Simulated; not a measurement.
An input meant for SiH₄ (charge 0, singlet).

```yaml
crystal:
  periodic: [false, false, false]
  atoms:
    - {symbol: Si, position_ang: [0.000006, 0.000001, 0.000010]}
    - {symbol: H, position_ang: [0.011579, -0.019743, 1.484474]}
    - {symbol: H, position_ang: [1.395812, 0.011521, -0.505694]}
    - {symbol: H, position_ang: [-0.707860, 1.216184, -0.473242]}
    - {symbol: H, position_ang: [-0.699536, -1.207964, -0.505547]}
basis:
  gaussian: {orbitals: def2-SVP}
magnetization: {spin_polarized: true, initial_magnetization: 1}
hamiltonian: {xc: {name: B3LYP}, dispersion: d4, pseudopotentials: {relativity: scalar}}
output: {forces: true}
```

```sh
$ dft run in.yaml --threads 4 --pin off --events-out ev --progress --plain --max-ram 3916MiB
```

It prints (some lines left out):

```
Error: a molecule whose nuclei and cores have a total charge of 18 cannot have a net charge of 0 together with 1 unpaired electrons
```

In this input the number of unpaired electrons doesn't fit the electron count. The program refused the input.

The run behind this (5 atoms in its input) lasted 0.05 s of wall time on 4 threads of Arm Neoverse V1. The host was shared, so the time is rough. The program was a development build.
